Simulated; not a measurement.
Input file:

```yaml
crystal:
  periodic: [false, false, false]
  atoms:
    - {symbol: Al, position_ang: [0.000000, 0.033682, 0.621048]}
    - {symbol: C, position_ang: [0.000000, -0.124908, -1.222629]}
    - {symbol: H, position_ang: [0.000000, 0.586788, -2.055880]}
basis:
  gaussian: {orbitals: def2-SVPD}
correlation: {method: sc_nevpt2, electrons: outside_noble_gas, active_space: {window: {electrons: 2, orbitals: 2}, places: [1, 2]}}
accuracy: high
```

```sh
$ dft run in.yaml --threads 1 --pin off --events-out ev --progress --plain --max-ram 2393MiB
```

(1) One thing in this input was set wrong on purpose, beside settings that are merely unusual. What is the gravest fault, and what does the program do?

Answers

(1) Two definitions of the active space. How the run ends: refused.
```
Error: invalid value for `correlation.active_space`: name one of window, places and ras
```

The run behind this (3 atoms in its input) lasted 0.03 s of wall time on one thread of Arm Neoverse V1. The host was shared, so the time is rough. The program was a development build.
